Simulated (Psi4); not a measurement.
# C5H6 (pent-3-en-1-yne): PBE0/cc-pVDZ

Aim: the vertical singlet–triplet gap of C5H6 (pent-3-en-1-yne) at PBE0/cc-pVDZ, from 2 runs. 

The calculation is run with Psi4 1.11.

2 further runs of the same task are left out: 2 set aside as unsound or not needed.

### 1 The structure to begin with

C5H6 has 11 atoms, charge 0, and is taken as a singlet. SMILES: `C#C/C=C/C`. The shape is that of a PBE0-D4/def2-TZVP optimisation.

Bond lengths: C1–C2 1.204 Å, C2–C3 1.417 Å, C3–C4 1.335 Å, C4–C5 1.485 Å, C1–H6 1.064 Å, C3–H7 1.088 Å, C4–H8 1.087 Å, C5–H9 1.091 Å, C5–H10 1.095 Å, C5–H11 1.095 Å. Some angles: C1–C2–C3 178.4°, C2–C3–C4 124.1°, C3–C4–C5 124.4°, C2–C1–H6 179.5°, C2–C3–H7 116.4°, C4–C3–H7 119.5°, C3–C4–H8 118.4°, C5–C4–H8 117.2°, C4–C5–H9 111.7°, C4–C5–H10 110.9°.

### 2 Energy and gradient at PBE0/cc-pVDZ

Input file input.json:

```json
{
 "schema_name": "qcschema_input",
 "schema_version": 1,
 "molecule": {
  "schema_name": "qcschema_molecule",
  "schema_version": 2,
  "symbols": ["C", "C", "C", "C", "C", "H", "H", "H", "H", "H", "H"],
  "geometry": [-2.86595864, 3.21366825, 3.78625526, -1.39669658, 2.16127977, 2.40543238, 0.38588207, 0.96565005, 0.80540127, -0.17555556, -0.91292669, -0.78215764, 1.68128933, -2.17526374, -2.4653367, -4.1772396, 4.13415384, 5.00097122, 2.3190719, 1.65766776, 0.9142495, -2.11838299, -1.57603159, -0.86171511, 3.57101546, -1.37855521, -2.24764025, 1.12174143, -1.99403901, -4.44898222, 1.77861023, -4.20331782, -2.06736038],
  "molecular_charge": 0,
  "molecular_multiplicity": 1,
  "fix_symmetry": "c1"
 },
 "driver": "gradient",
 "model": {
  "method": "pbe0",
  "basis": "cc-pVDZ"
 },
 "keywords": {
  "puream": true,
  "e_convergence": 1e-09,
  "d_convergence": 1e-08,
  "scf_type": "pk",
  "dft_radial_points": 99,
  "dft_spherical_points": 590
 }
}
```

Launch:

```sh
$ psi4 --qcschema input.json -n 1 --memory 1600MB
```

stdout, shortened:

```text
[...]
  Running in c1 symmetry.
[...]
  Nuclear repulsion =  138.745127931313164
[...]
  Multiplicity = 1
[...]
  Nalpha       = 18
  Nbeta        = 18
[...]
    Number of basis functions: 100
[...]
   @RKS iter   1:  -193.51497901450557   -4.51714e-01   7.09945e-03 ADIIS/DIIS
[...]
   @RKS iter  12:  -193.81960537295009   -3.26850e-12   3.75901e-09 DIIS
[...]
    Orbital Energies [Eh]
    ---------------------
    Doubly Occupied:
       1A    -10.251157     2A    -10.250188     3A    -10.238000
       4A    -10.235068     5A    -10.227217     6A     -0.842581
       7A     -0.776321     8A     -0.716810     9A     -0.604727
      10A     -0.545463    11A     -0.503521    12A     -0.456586
      13A     -0.434306    14A     -0.403170    15A     -0.376318
      16A     -0.341056    17A     -0.284918    18A     -0.245394
[...]
  @RKS Final Energy:  -193.81960537295009
   => Energetics <=
    Nuclear Repulsion Energy =            138.7451279313131636
    One-Electron Energy =                -533.8895607125123206
    Two-Electron Energy =                 223.3886937899578982
    DFT Exchange-Correlation Energy =     -22.0638663817088450
    Empirical Dispersion Energy =           0.0000000000000000
    VV10 Nonlocal Energy =                  0.0000000000000000
    Total Energy =                       -193.8196053729500932
[...]
 Multipole Moments:
 ------------------------------------------------------------------------------------
     Multipole            Electronic (a.u.)      Nuclear  (a.u.)        Total (a.u.)
 ------------------------------------------------------------------------------------
 L = 1.  Multiply by 2.5417464519 to convert [e a0] to [Debye]
 Dipole X            :         -2.2572831            2.4065960            0.1493129
 Dipole Y            :          2.9981845           -3.2732070           -0.2750224
 Dipole Z            :          3.4035682           -3.6999804           -0.2964122
 Magnitude           :                                                    0.4310358
[...]
  -Total Gradient:
     Atom            X                  Y                   Z
    ------   -----------------  -----------------  -----------------
       1        0.011510450894    -0.008324497193    -0.010887485146
       2       -0.012381660863     0.008769498161     0.011535172734
       3        0.000140114930    -0.003377122525    -0.003166660890
       4       -0.001633293034     0.004360493889     0.004516227091
       5        0.002102646613    -0.001443651705    -0.001934073319
       6        0.004350187725    -0.003037546262    -0.004017850133
       7       -0.005443438280    -0.001963946484    -0.000321393393
       8        0.005562449089     0.001918529158     0.000241107838
       9       -0.005271355975    -0.001987516557    -0.000396669873
      10        0.001388476259    -0.000321529863     0.005305979977
      11       -0.000325160134     0.005408255130    -0.000873298424
[...]
```

Run time: 34 s. Hardware: 1 thread of AMD EPYC 9R14 (Zen 4), shared host; peak memory 0.82 GiB.

### 3 The triplet, same level

Input file c5h6.inp:

```
memory 1600 MB

molecule {
  0 3
  C     -1.516600     1.700600     2.003600
  C     -0.739100     1.143700     1.272900
  C      0.204200     0.511000     0.426200
  C     -0.092900    -0.483100    -0.413900
  C      0.889700    -1.151100    -1.304600
  H     -2.210500     2.187700     2.646400
  H      1.227200     0.877200     0.483800
  H     -1.121000    -0.834000    -0.456000
  H      1.889700    -0.729500    -1.189400
  H      0.593600    -1.055200    -2.354300
  H      0.941200    -2.224300    -1.094000
  symmetry c1
}

set {
  basis cc-pVDZ
  reference uks
  puream true
  e_convergence 1e-09
  d_convergence 1e-08
  scf_type pk
  dft_radial_points 99
  dft_spherical_points 590
  maxiter 200
}

energy_value, wavefunction = gradient("pbe0", return_wfn=True)
oeprop(wavefunction, "MULLIKEN_CHARGES", "QUADRUPOLE", "MAYER_INDICES", title="PBE0")
print_variables()
```

Launch:

```sh
$ psi4 c5h6.inp c5h6.out -n 1
```

c5h6.out, shortened:

```text
[...]
  Running in c1 symmetry.
[...]
  Nuclear repulsion =  138.745127842496515
[...]
  Multiplicity = 3
[...]
  Nalpha       = 19
  Nbeta        = 17
[...]
    Number of basis functions: 100
[...]
   @UKS iter   1:  -193.38508658944338   -3.21822e-01   7.04541e-03 ADIIS/DIIS
[...]
   @UKS iter  18:  -193.69146886102092   -2.38742e-12   3.32949e-09 DIIS
[...]
   @S^2 Observed:                2.017882105E+00
[...]
  @UKS Final Energy:  -193.69146886102092
   => Energetics <=
    Nuclear Repulsion Energy =            138.7451278424965153
    One-Electron Energy =                -533.6880375118402071
    Two-Electron Energy =                 223.3432517072668304
    DFT Exchange-Correlation Energy =     -22.0918108989440647
    Empirical Dispersion Energy =           0.0000000000000000
    VV10 Nonlocal Energy =                  0.0000000000000000
    Total Energy =                       -193.6914688610209225
[...]
  -Total Gradient:
     Atom            X                  Y                   Z
    ------   -----------------  -----------------  -----------------
       1        0.054636579112    -0.036980668594    -0.049352698670
       2       -0.096458523791     0.060713112285     0.082889501214
       3        0.003549888344    -0.134855075631    -0.126044040508
       4        0.034723790910     0.115486812152     0.097538983638
       5        0.007585383798    -0.007266846396    -0.008832978175
       6        0.004006972781    -0.002773664878    -0.003676506594
       7       -0.003881460008    -0.003896441893    -0.002547779994
       8        0.003571217224     0.002514543877     0.001344349272
       9       -0.006119109207    -0.001803622862     0.000007687083
      10        0.000329104222     0.000621444506     0.008448257060
      11       -0.001944377684     0.008241393063     0.000226288712
[...]
```

It took 61 s on 1 thread of AMD EPYC 9R14 (Zen 4), shared host; peak memory 0.83 GiB.

### 4 Summary of results

Level: PBE0/cc-pVDZ.

```
                                        quantity          value
                           singlet: total energy  -193.81961 Eh
                          singlet: dipole moment         1.10 D
                            singlet: HOMO energy       -6.68 eV
                            singlet: LUMO energy       -0.46 eV
                          singlet: HOMO–LUMO gap        6.22 eV
               singlet: largest force on an atom     0.980 eV/Å
                           triplet: total energy  -193.69147 Eh
                          triplet: dipole moment         0.43 D
     triplet: HOMO energy (highest over α and β)       -3.26 eV
                                   triplet: ⟨S²⟩          2.018
               triplet: largest force on an atom     9.494 eV/Å
vertical energy of the triplet above the singlet       3.487 eV
```

What this shows: At this shape the triplet lies 3.49 eV (336 kJ/mol) above the singlet. The largest force (singlet) is 0.98 eV/Å: the shape isn't a stationary point for this species at this level.
